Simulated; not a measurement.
We consider chalcopyrite AgGaSe2, described by r²SCAN (PAW).

Numerical settings: plane-wave cutoff 560 eV, 8×8×8 k mesh, Fermi–Dirac smearing 0.01 eV, no spin polarisation, scalar-relativistic PAW data made under PBE.

A third-order Birch–Murnaghan fit to the energies gives V0 = 24.873 Å³/atom, B0 = 57.4 GPa, B′ = 4.7.

```
V (Å³/atom)  P (GPa)
-----------  -------
23.880             ?
24.377             ?
24.875        -0.004
25.372             ?
25.869             ?
```

Question: Estimate the withheld pressures from this fit; the answers are the runs' own values.

Answer: 
- 23.880, P (GPa): 2.577
- 24.377, P (GPa): 1.217
- 25.372, P (GPa): -1.087
- 25.869, P (GPa): -2.054

The formula P = (3/2) B0 (x^(7/3) − x^(5/3)) [1 + (3/4)(B′ − 4)(x^(2/3) − 1)] with x = V0/V meets the computed pressures within 0.01 GPa when these rounded values are put in.

Shape and atoms are relaxed at each volume.

Computed values are for the static lattice.

It cost roughly 80 core-minutes of CPU time.
